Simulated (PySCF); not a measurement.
C₂H₃, SMILES [CH]=C (connectivity only; charge and spin as stated), charge +1, multiplicity 1. Heavy atoms are numbered as in [CH:1]=[CH2:2]. Hydrogens are named by the atom that carries them.

Coordinates come from a B3LYP-D3(BJ)/def2-TZVP optimisation. The spin state was assumed, not searched. The isomer is the one that the SMILES or the coordinates give; other isomers of the formula were not compared.

Computed with HF/def2-TZVPD in PySCF.

ESP charges are fitted to the potential on shells at 1.4 to 2.0 van der Waals radii. Atomic charges (e), one atom of each kind:

```json
[
 {"atom": "C1 (CH)", "ESP fit": "0.39", "meta-Löwdin": "0.34", "IAO": "0.30"},
 {"atom": "C2 (CH2)", "ESP fit": "-0.49", "meta-Löwdin": "-0.12", "IAO": "-0.19"},
 {"atom": "H on C1", "ESP fit": "0.31", "meta-Löwdin": "0.27", "IAO": "0.31"},
 {"atom": "H on C2", "ESP fit": "0.40", "meta-Löwdin": "0.26", "IAO": "0.29"}
]
```
